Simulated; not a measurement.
PBE against FCI for ammonia. Each level is taken at its own relaxed geometries (where no basis is named, 6-31G* (Cartesian d); correlated levels with the program's default frozen cores; DFT functionals carry a dispersion term only where D3 is named).

The structure compared is the lowest at FCI among those that both levels reach and that pass the checks made (modes over 15 cm⁻¹, clear bonding, no singlet with degenerate open orbitals and, where defined, T1 under 0.022 for singlets or 0.03 for open shells and <S²> within 0.1 of the pure value). Its geometry at FCI:

```xyz
4

N      0.0059    -0.0033     0.2989
H     -0.5819    -0.7400    -0.0963
H     -0.3536     0.8738    -0.0830
H      0.9296    -0.1305    -0.1195
```
Charge 0, spin multiplicity 1.

| quantity | HF | PBE | r2SCAN | MP2 | CCSD(T) | FCI | PBE − FCI |
|---|---|---|---|---|---|---|---|
| mean N–H bond of the singlet (Å) | 1.003 | 1.028 | 1.019 | 1.017 | 1.022 | 1.022 | +0.006 |
| highest mode of the singlet (cm⁻¹) | 3821 | 3484 | 3585 | 3658 | 3572 | 3568 | -83 |
| harmonic zero-point energy of the singlet (kcal/mol) | 23.21 | 21.17 | 21.71 | 22.14 | 21.80 | 21.78 | -0.61 |

Singlets are restricted at MP2, CCSD(T), FCI. Singlets are unrestricted at HF, PBE, r2SCAN. FCI started from a stationary point reached with frozen-core CCSD(T)/6-31G*. Only some starts were tried; other isomers or loose complexes may lie lower. Multiplicity 3 is left out (unresolved imaginary modes at FCI). Multiplicity 5 is left out (unconverged or unlike at the two levels, or too high above the lowest end found). Modes are matched by rank, not by symmetry. 

Full CI is exact within this basis and frozen core, and small bases are far from the limit. Differences are taken before rounding.
FCI: Full CI is exact only within this basis and frozen core, and gives the lowest state of the symmetry of its starting determinant.
Bonds are judged by distance (1.2 times the sum of covalent radii, 1.32 for bridging hydrogen, 1.5 where pieces are held stiffly; atoms across a flat four-ring of two O, N, S or halogen bridges, and doubly bridged s-block atoms, are not joined).
